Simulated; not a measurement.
Cohesive energy of Pt (fcc, Fm-3m) (energy to part it into free atoms): levels of theory

This concerns the cohesive energy of Pt (fcc, Fm-3m) (energy to part it into free atoms). Reaction: Pt (fcc) → Pt (atom). The value is per atom of the solid.

An isolated Pt atom (triplet) in a box of 11 × 11 × 12 Å.

The program with PAW potentials; structures come from PBE relaxations, nuclei static, no net charge. The program runs with its PAW set soft_1. Other levels take these structures. The lattices are those relaxed with PBE, so at other levels the solids can be strained, which adds to the spread. A dispersion term (D3(BJ), or D4 for r2SCAN) was computed beside these levels and is taken off wherever the name lacks it. The runs are scalar-relativistic, without spin-orbit coupling.

```json
[
 {"Method": "PBE", "value (eV/atom)": "5.54"},
 {"Method": "PBE+D3(BJ)", "value (eV/atom)": "6.28"},
 {"Method": "LDA", "value (eV/atom)": "[?]"},
 {"Method": "PBEsol", "value (eV/atom)": "6.39"},
 {"Method": "RPBE", "value (eV/atom)": "[?]"}
]
```

Question: Fill in the missing entries.

Answer: 
- LDA, value (eV/atom): 7.06
- RPBE, value (eV/atom): 4.84

The levels span 2.22 eV/atom, from RPBE (4.84) to LDA (7.06).
